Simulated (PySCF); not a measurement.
Property card for `Cc1ncno1`

Compound: C3H4N2O.
SMILES with atom numbers: `[CH3:1][c:2]1[n:3][cH:4][n:5][o:6]1` (hydrogens: H7, H8, H9 on C1; H10 on C4)

Cartesian coordinates in Å at the PBE0-D3(BJ)/def2-SVP level; atoms count from 1:
```
atom  x, y, z in Å
C1    -1.5210   -0.0071    0.8196
C2    -0.1408    0.0002    0.2900
N3     0.9503    0.4173    0.8570
C4     1.8867    0.1512   -0.0998
N5     1.4179   -0.3910   -1.1866
O6     0.0751   -0.4926   -0.9319
H7    -2.2232    0.4018    0.0797
H8    -1.8380   -1.0357    1.0507
H9    -1.5563    0.5905    1.7373
H10    2.9493    0.3656    0.0127
```

Structural features include: pyridine-type ring nitrogen and aromatic ring with oxygen.

PBE0-D3(BJ)/def2-SVP geometry optimisation, gas phase (PySCF):

| Property | Result |
| --- | --- |
| Rotational constants A, B, C | 9.773, 3.768, 2.767 GHz |

PBE0/def2-SVPD ground state, ΔSCF and vertical TDDFT (core frozen in the response) (PySCF):

| Quantity | Value |
| --- | --- |
| Dipole moment | 2.01 D |
| HOMO energy | -8.41 eV |
| LUMO energy | -0.77 eV |
| HOMO–LUMO gap | 7.64 eV |
| Lowest singlet excitation | 6.12 eV (203 nm, f = 0.005) |
| Strongest line among the 10 lowest singlet transitions | S9 at 8.88 eV (140 nm, f = 0.249) |
| Lowest triplet excitation (Tamm–Dancoff) | 4.60 eV |
| Static isotropic polarisability | 49.4 au |
| Vertical ionisation energy | 10.62 eV |
| Electronic spatial extent ⟨r²⟩ about the centre of nuclear charge | 456 bohr² |

From B3LYP/pcSseg-2 ground state and GIAO shieldings, non-relativistic (PySCF):

| Quantity | Value |
| --- | --- |
| 13C chemical shifts (computed TMS as zero) by class | 187.0 (C2), 167.6 (C4), 13.4 (C1) ppm |
| 1H chemical shifts (computed TMS as zero) by class | 8.14 (H10), 2.55 (H7/H8/H9) ppm |
| Isotropic shieldings of nuclei other than C and H, by class | -150 (N5), -20 (N3), -96 (O6) ppm |

**B3LYP/pcJ-1 indirect spin-spin coupling, non-relativistic, gas phase; spin–dipole term left out for some pairs (PySCF)**

| Item | Value |
| --- | --- |
| Largest of the computed one-bond spin–spin couplings (means over like bonds) | 13C–1H +218.1 (C4–H10), 13C–1H +138.0 (C1–H7 and 2 like it), 13C–13C +65.8 (C1–C2), 17O–13C +42.9 (O6–C2), 17O–15N -42.0 (O6–N5), 15N–13C +6.3 (N3–C4), 15N–13C +6.1 (N5–C4), 15N–13C +0.6 (N3–C2) Hz |

Monoisotopic mass (most abundant isotopes): 84.0324 u.

The rotational constants make it an asymmetric top with κ = (2B − A − C)/(A − C) = -0.71, nearer the prolate limit (−1). S1 lies 1.52 eV below the HOMO–LUMO gap; its leading configuration is HOMO−1→LUMO, weight 0.99. No computed singlet falls in the visible range (750 to 380 nm, 1.65 to 3.26 eV); S1 lies 2.86 eV above its blue end. With B = h/(8π²I), that is 505.379 GHz u Å² over I, the principal moments of inertia are 51.7, 134.1 and 182.7 u Å² (most abundant isotopes); the inertial defect Ic − Ia − Ib is -3.1 u Å² (zero for a rigid planar frame, negative otherwise). The polarisability is 7.32 Å³ as a volume (1 au = 0.148185 Å³), or 1.12 au for each of the 44 electrons. The principal polarisabilities are 34.9, 48.7 and 64.6 au; their mean is the isotropic value. The 10 singlets span 6.12 to 9.00 eV, and their oscillator strengths add up to 0.48. The vertical singlet–triplet gap S1 − T1 is 1.52 eV (TDDFT singlet less Tamm–Dancoff triplet; S1: HOMO−1→LUMO, weight 0.99; T1: HOMO→LUMO, weight 0.93).

 NMR classes are plain means over equivalent atoms (diastereotopic ones count apart unless rotation or inversion swaps them), as if these changed places fast; in this geometry the members of some classes differ.

For the NMR shielding job (B3LYP/pcSseg-2), the run took 26 s on Arm Neoverse V1, one thread, no GPU, shared host with 64 logical CPUs at a one-minute load of 19, and the process peaked at 1.0 GiB of memory.
